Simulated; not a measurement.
# BFH4O: reaction (ligand exchange)

Wanted: the energy profile along the reaction (ligand exchange), from relaxed end points and a band of images. Meant to form: B1–O5, H7–F2; to break: B1–F2, H7–O5. The start is a guess near the saddle point, from which both ends are pulled out.

Method: RKS LDA/def2-SVP.

## Step 1: The system as given

Bond lengths: B1–F2 1.670 Å, B1–H3 1.190 Å, B1–H4 1.190 Å, B1–O5 1.710 Å, O5–H6 1.010 Å, F2–H7 1.041 Å, O5–H7 1.132 Å. Angles: B1–F2–H7 80.7°, F2–B1–H3 120.0°, F2–B1–H4 120.0°, F2–B1–O5 71.6°, H3–B1–H4 120.0°, H3–B1–O5 97.0°, H4–B1–O5 101.2°, B1–O5–H6 109.5°, B1–O5–H7 76.7°, H6–O5–H7 144.1°, F2–H7–O5 131.0°.

Structure file:

```xyz
7

B     0.0000    0.0000    0.0000
F     0.0000    0.0000    1.6700
H     1.0305    0.0000   -0.5950
H    -1.0305    0.0000   -0.5950
O     0.0715   -1.6212    0.5392
H    -0.4750   -2.2058   -0.0770
H     0.0453   -1.0266    1.5024
```

## Step 2: Pulling towards end A

Springs on the bonds that form and break draw the guess towards this end; the thresholds are loose.

Contents of input.yaml:

```yaml
crystal:
  periodic: [false, false, false]
  atoms:
    - { symbol: B, position_ang: [0.0, 0.0, 0.0] }
    - { symbol: F, position_ang: [0.0, 0.0, 1.67] }
    - { symbol: H, position_ang: [1.0305, 0.0, -0.595] }
    - { symbol: H, position_ang: [-1.0305, 0.0, -0.595] }
    - { symbol: O, position_ang: [0.0715, -1.6212, 0.5392] }
    - { symbol: H, position_ang: [-0.475, -2.2058, -0.077] }
    - { symbol: H, position_ang: [0.0453, -1.0266, 1.5024] }
basis:
  gaussian: { orbitals: def2-SVP }
hamiltonian:
  xc: lda
relax:
  f_tol: 0.15
  max_steps: 25
  restrain:
    - { distance: [0, 4], at: 2.61, k: 30.0 }
    - { distance: [6, 1], at: 2.12, k: 30.0 }
    - { distance: [0, 1], at: 1.32, k: 30.0 }
    - { distance: [6, 4], at: 1.01, k: 30.0 }
```

Command:

```
$ dft run input.yaml --threads 1 --pin off --max-ram 2048MiB --backend cpu --events-out ev --progress --plain --runs-dir out
```

Log:

```text
Warning: RAYON_NUM_THREADS=1 ignored (pool sized by the plan → 1); use --threads N
The last accepted step is kept in <dir> (removed where the run ends without a failure and the disk answers)
Engine: dft, aarch64-unknown-linux-gnu
Functional definition: SPW92
  exchange = slater_x
  correlation = pw_c
677 factors; their error is unknown
mean field evaluation 1: about -5454.9907 eV, gradient 5.0e1 eV
mean field evaluation 2: about -5441.0885 eV, gradient 9.9e1 eV
mean field evaluation 4: about -5459.5623 eV, gradient 4.5e0 eV
mean field evaluation 8: about -5459.5717 eV, gradient 1.4e-1 eV
mean field -5459.57176663 eV, -200.6355617928 hartree, gradient 3.6e-5 eV, S^2 0.000000; 0 other end points of the search recorded, 0 dependent functions left out
the calculation of the forces begins
reference -5459.57179327 eV, -200.6355627720 hartree; 13, 13 occupied and 49, 49 virtual orbitals, 677 factors
relax step   1: F+E_penalty+E_count = -5459.57176663 eV  Δ(F+E_penalty+E_count) = +0.000e0 eV  max|allowed force component| = 5.572e0 eV/Å  E_restraint = 31.66926106 eV  max|allowed force component, restraints' pulls added| = 3.748e1 eV/Å  Δτ_max = 0.0000 Å  (23 SCF iters, accepted)
  distance B 0 - O 4 = 1.7100 Å
  distance H 6 - F 1 = 1.0412 Å
  distance B 0 - F 1 = 1.6700 Å
  distance H 6 - O 4 = 1.1322 Å
these checks for a lower state are left out or cut short: starts, cluster_reference, orbital_swaps, neighbouring_geometries, increment
677 factors; their error is unknown
mean field evaluation 16: about -5458.5731 eV, gradient 2.0e1 eV
mean field -5459.96581399 eV, -200.6500427665 hartree, gradient 5.6e-6 eV, S^2 0.000000; 0 other end points of the search recorded, 0 dependent functions left out
the calculation of the forces begins
reference -5459.96584020 eV, -200.6500437296 hartree; 13, 13 occupied and 49, 49 virtual orbitals, 677 factors
relax step   2: F+E_penalty+E_count = -5459.96581399 eV  Δ(F+E_penalty+E_count) = -3.940e-1 eV  max|allowed force component| = 3.446e0 eV/Å  E_restraint = 15.02220783 eV  max|allowed force component, restraints' pulls added| = 2.499e1 eV/Å  Δτ_max = 0.1998 Å  (33 SCF iters, accepted)
  distance B 0 - O 4 = 1.9983 Å
  distance H 6 - F 1 = 1.3691 Å
  distance B 0 - F 1 = 1.5600 Å
  distance H 6 - O 4 = 1.0868 Å
these checks for a lower state are left out or cut short: starts, cluster_reference, orbital_swaps, neighbouring_geometries, increment
677 factors; their error is unknown
mean field -5460.29456271 eV, -200.6621240592 hartree, gradient 2.2e-5 eV, S^2 0.000000; 0 other end points of the search recorded, 0 dependent functions left out
the calculation of the forces begins
reference -5460.29458923 eV, -200.6621250335 hartree; 13, 13 occupied and 49, 49 virtual orbitals, 677 factors
relax step   3: F+E_penalty+E_count = -5460.29456271 eV  Δ(F+E_penalty+E_count) = -3.287e-1 eV  max|allowed force component| = 2.810e0 eV/Å  E_restraint = 4.37794327 eV  max|allowed force component, restraints' pulls added| = 1.274e1 eV/Å  Δτ_max = 0.1949 Å  (31 SCF iters, accepted)
  distance B 0 - O 4 = 2.2608 Å
  distance H 6 - F 1 = 1.7213 Å
  distance B 0 - F 1 = 1.4245 Å
  distance H 6 - O 4 = 1.0077 Å
these checks for a lower state are left out or cut short: starts, cluster_reference, orbital_swaps, neighbouring_geometries, increment
677 factors; their error is unknown
mean field evaluation 32: about -5460.1582 eV, gradient 1.2e1 eV
mean field -5460.62290903 eV, -200.6741905639 hartree, gradient 2.1e-5 eV, S^2 0.000000; 0 other end points of the search recorded, 0 dependent functions left out
the calculation of the forces begins
reference -5460.62293633 eV, -200.6741915670 hartree; 13, 13 occupied and 49, 49 virtual orbitals, 677 factors
relax step   4: F+E_penalty+E_count = -5460.62290903 eV  Δ(F+E_penalty+E_count) = -3.283e-1 eV  max|allowed force component| = 2.522e0 eV/Å  E_restraint = 0.26682209 eV  max|allowed force component, restraints' pulls added| = 3.851e0 eV/Å  Δτ_max = 0.1929 Å  (30 SCF iters, accepted)
  distance B 0 - O 4 = 2.4995 Å
  distance H 6 - F 1 = 2.0515 Å
  distance B 0 - F 1 = 1.3091 Å
  distance H 6 - O 4 = 0.9824 Å
these checks for a lower state are left out or cut short: starts, cluster_reference, orbital_swaps, neighbouring_geometries, increment
677 factors; their error is unknown
mean field -5460.87404863 eV, -200.6834197736 hartree, gradient 1.8e-5 eV, S^2 0.000000; 0 other end points of the search recorded, 0 dependent functions left out
the calculation of the forces begins
reference -5460.87407550 eV, -200.6834207612 hartree; 13, 13 occupied and 49, 49 virtual orbitals, 677 factors
relax step   5: F+E_penalty+E_count = -5460.87404863 eV  Δ(F+E_penalty+E_count) = -2.511e-1 eV  max|allowed force component| = 1.203e0 eV/Å  E_restraint = 0.02504415 eV  max|allowed force component, restraints' pulls added| = 1.592e0 eV/Å  Δτ_max = 0.1927 Å  (31 SCF iters, accepted)
  distance B 0 - O 4 = 2.5728 Å
  distance H 6 - F 1 = 2.1354 Å
  distance B 0 - F 1 = 1.3257 Å
  distance H 6 - O 4 = 1.0057 Å
these checks for a lower state are left out or cut short: starts, cluster_reference, orbital_swaps, neighbouring_geometries, increment
677 factors; their error is unknown
mean field -5460.87801344 eV, -200.6835654778 hartree, gradient 1.6e-5 eV, S^2 0.000000; 0 other end points of the search recorded, 0 dependent functions left out
the calculation of the forces begins
reference -5460.87804180 eV, -200.6835665200 hartree; 13, 13 occupied and 49, 49 virtual orbitals, 677 factors
relax step   6: F+E_penalty+E_count = -5460.87801344 eV  Δ(F+E_penalty+E_count) = -3.965e-3 eV  max|allowed force component| = 2.873e0 eV/Å  E_restraint = 0.02047345 eV  max|allowed force component, restraints' pulls added| = 3.125e0 eV/Å  Δτ_max = 0.1972 Å  (30 SCF iters, accepted)
  distance B 0 - O 4 = 2.6042 Å
  distance H 6 - F 1 = 2.1400 Å
  distance B 0 - F 1 = 1.3377 Å
  distance H 6 - O 4 = 1.0349 Å
these checks for a lower state are left out or cut short: starts, cluster_reference, orbital_swaps, neighbouring_geometries, increment
677 factors; their error is unknown
mean field -5461.01791014 eV, -200.6887065868 hartree, gradient 7.0e-6 eV, S^2 0.000000; 0 other end points of the search recorded, 0 dependent functions left out
the calculation of the forces begins
reference -5461.01793835 eV, -200.6887076235 hartree; 13, 13 occupied and 49, 49 virtual orbitals, 677 factors
relax step   7: F+E_penalty+E_count = -5461.01791014 eV  Δ(F+E_penalty+E_count) = -1.399e-1 eV  max|allowed force component| = 1.236e0 eV/Å  E_restraint = 0.01420921 eV  max|allowed force component, restraints' pulls added| = 1.074e0 eV/Å  Δτ_max = 0.1969 Å  (27 SCF iters, accepted)
  distance B 0 - O 4 = 2.5832 Å
  distance H 6 - F 1 = 2.1167 Å
  distance B 0 - F 1 = 1.3280 Å
  distance H 6 - O 4 = 0.9976 Å
these checks for a lower state are left out or cut short: starts, cluster_reference, orbital_swaps, neighbouring_geometries, increment
677 factors; their error is unknown
mean field evaluation 64: about -5461.0765 eV, gradient 2.7e-1 eV
mean field -5461.05444982 eV, -200.6900493954 hartree, gradient 1.7e-5 eV, S^2 0.000000; 0 other end points of the search recorded, 0 dependent functions left out
the calculation of the forces begins
reference -5461.05447722 eV, -200.6900504022 hartree; 13, 13 occupied and 49, 49 virtual orbitals, 677 factors
relax step   8: F+E_penalty+E_count = -5461.05444982 eV  Δ(F+E_penalty+E_count) = -3.654e-2 eV  max|allowed force component| = 9.267e-1 eV/Å  E_restraint = 0.00881814 eV  max|allowed force component, restraints' pulls added| = 3.211e-1 eV/Å  Δτ_max = 0.2000 Å  (31 SCF iters, accepted)
  distance B 0 - O 4 = 2.5900 Å
  distance H 6 - F 1 = 2.1232 Å
  distance B 0 - F 1 = 1.3233 Å
  distance H 6 - O 4 = 0.9971 Å
these checks for a lower state are left out or cut short: starts, cluster_reference, orbital_swaps, neighbouring_geometries, increment
677 factors; their error is unknown
mean field -5461.06129097 eV, -200.6903008029 hartree, gradient 6.6e-6 eV, S^2 0.000000; 0 other end points of the search recorded, 0 dependent functions left out
the calculation of the forces begins
reference -5461.06131854 eV, -200.6903018161 hartree; 13, 13 occupied and 49, 49 virtual orbitals, 677 factors
relax step   9: F+E_penalty+E_count = -5461.06129097 eV  Δ(F+E_penalty+E_count) = -6.841e-3 eV  max|allowed force component| = 8.405e-1 eV/Å  E_restraint = 0.01196964 eV  max|allowed force component, restraints' pulls added| = 7.633e-2 eV/Å  Δτ_max = 0.1146 Å  (26 SCF iters, accepted)
  distance B 0 - O 4 = 2.5896 Å
  distance H 6 - F 1 = 2.1226 Å
  distance B 0 - F 1 = 1.3263 Å
  distance H 6 - O 4 = 0.9917 Å
677 factors; their error is unknown
mean field -5461.06129097 eV, -200.6903008029 hartree, gradient 7.2e-6 eV, S^2 0.000000; 1 other end points of the search recorded, 0 dependent functions left out
the calculation of the forces begins
reference -5461.06131854 eV, -200.6903018161 hartree; 13, 13 occupied and 49, 49 virtual orbitals, 677 factors
Total energy: -5461.06131854 eV, -200.6903018161 hartree
Atom 0 at     0.024984     0.309866    -0.016836 Å, force     0.135442    -0.546187    -0.069775 eV/Å
Atom 1 at    -0.119073     0.433580     1.295821 Å, force    -0.027596     0.049258     0.187450 eV/Å
Atom 2 at     1.147505     0.422097    -0.478004 Å, force     0.003439     0.025085     0.004667 eV/Å
Atom 3 at    -0.995504     0.229162    -0.682309 Å, force    -0.053121    -0.030522    -0.004147 eV/Å
Atom 4 at     0.188066    -2.209039     0.561616 Å, force    -0.116994     0.840484     0.303981 eV/Å
Atom 5 at    -0.758200    -2.370127     0.371565 Å, force     0.029880    -0.014182    -0.005167 eV/Å
Atom 6 at     0.154022    -1.669138     1.392748 Å, force     0.028950    -0.323935    -0.417008 eV/Å
Dipole moment:    -0.305716    -0.092856     0.148067 e Å
```

It took 11 s on 1 thread of Arm Neoverse V1, shared host; peak memory 0.12 GiB.

Relaxation path:

```csv
step,energy from step 1 (eV),largest force component (eV/Å)
1,0.0000,5.5721
2,-0.3940,3.4455
3,-0.7228,2.8096
4,-1.0511,2.5220
5,-1.3023,1.2033
6,-1.3062,2.8731
7,-1.4461,1.2357
8,-1.4827,0.9267
9,-1.4895,0.8405
```

Step 1 is the start. Energies and forces in the table leave out the springs, which the log lists apart; the run stops on the force with the springs' pull added.

After: Bond lengths: B1–F2 1.326 Å, B1–H3 1.219 Å, B1–H4 1.221 Å, O5–H6 0.979 Å, O5–H7 0.992 Å. Angles: F2–B1–H3 117.8°, F2–B1–H4 117.1°, H3–B1–H4 124.7°, H6–O5–H7 102.7°.

Pairs that crossed the distance rule for bonds on the way: moved apart B1–O5, F2–H7.

## Step 3: Relaxing end A

It starts where the restrained run ended.

Contents of input.yaml:

```yaml
crystal:
  periodic: [false, false, false]
  atoms:
    - { symbol: B, position_ang: [0.024984, 0.309866, -0.016836] }
    - { symbol: F, position_ang: [-0.119073, 0.43358, 1.295821] }
    - { symbol: H, position_ang: [1.147505, 0.422097, -0.478004] }
    - { symbol: H, position_ang: [-0.995504, 0.229162, -0.682309] }
    - { symbol: O, position_ang: [0.188066, -2.209039, 0.561616] }
    - { symbol: H, position_ang: [-0.7582, -2.370127, 0.371565] }
    - { symbol: H, position_ang: [0.154022, -1.669138, 1.392748] }
basis:
  gaussian: { orbitals: def2-SVP }
hamiltonian:
  xc: lda
relax:
  f_tol: 0.03
  max_steps: 50
```

Command:

```
$ dft run input.yaml --threads 1 --pin off --max-ram 2048MiB --backend cpu --events-out ev --progress --plain --runs-dir out
```

Log, shortened:

```text
Warning: RAYON_NUM_THREADS=1 ignored (pool sized by the plan → 1); use --threads N
[...]
Functional definition: SPW92
[...]
677 factors; their error is unknown
[...]
mean field -5461.06130129 eV, -200.6903011820 hartree, gradient 8.1e-5 eV, S^2 0.000000; 0 other end points of the search recorded, 0 dependent functions left out
[...]
reference -5461.06132878 eV, -200.6903021923 hartree; 13, 13 occupied and 49, 49 virtual orbitals, 677 factors
[...]
Atom 2 at     1.114765     0.211508    -0.414826 Å, force    -0.000534     0.006358    -0.001492 eV/Å
Atom 3 at    -0.976589    -0.030857    -0.644597 Å, force    -0.000780     0.006668    -0.001543 eV/Å
Atom 4 at     0.139807    -1.691849     0.408676 Å, force     0.023359     0.010834    -0.002733 eV/Å
Atom 5 at    -0.759718    -2.057496     0.271911 Å, force    -0.004634     0.008958     0.022481 eV/Å
Atom 6 at     0.264949    -1.626560     1.386634 Å, force    -0.013371    -0.024215    -0.004931 eV/Å
Dipole moment:    -0.209190    -0.827094     0.267282 e Å
```

Run time: 9.3 s. Hardware: 1 thread of Arm Neoverse V1, shared host; peak memory 0.12 GiB.

Relaxation path:

```csv
step,energy from step 1 (eV),largest force component (eV/Å)
1,0.0000,0.8405
2,-0.1625,0.9577
3,-0.3475,1.2597
4,-0.5435,1.5637
5,-0.6036,0.4289
6,-0.6209,0.1643
7,-0.6231,0.0464
8,-0.6234,0.0242
```

Step 1 is the start.

After: Bond lengths: B1–F2 1.381 Å, B1–H3 1.227 Å, B1–H4 1.235 Å, B1–O5 1.662 Å, O5–H6 0.981 Å, O5–H7 0.988 Å. Angles: F2–B1–H3 114.7°, F2–B1–H4 114.8°, F2–B1–O5 99.3°, H3–B1–H4 118.6°, H3–B1–O5 103.9°, H4–B1–O5 101.6°, B1–O5–H6 105.9°, B1–O5–H7 98.1°, H6–O5–H7 106.2°.

Pairs that crossed the distance rule for bonds on the way: came closer B1–O5.

[end of part 1 of 4]
